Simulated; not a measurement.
# Zinc-blende AlN (metastable phase): elastic constant C11 by level of theory

No measured value is used here.

| level (code) | value (GPa) | cell (Å³/atom) |
|---|---|---|
| LDA | 300 | 10.24 |
| PBE | [?] | 10.67 |
| PBEsol | [?] | 10.49 |
| r²SCAN | 308 | 10.43 |
| HSE06 | 307 | 10.40 |
| PBE0 | 308 | 10.39 |

Task: Some entries are withheld; supply them.

Result: 
- PBE, value (GPa): 281
- PBEsol, value (GPa): 286

Each level is taken at its own relaxed cell. Cutoffs and k meshes differ between the levels. The program's density-functional and Hartree–Fock values are scalar-relativistic unless marked +SOC, with PAW data made under PBE.
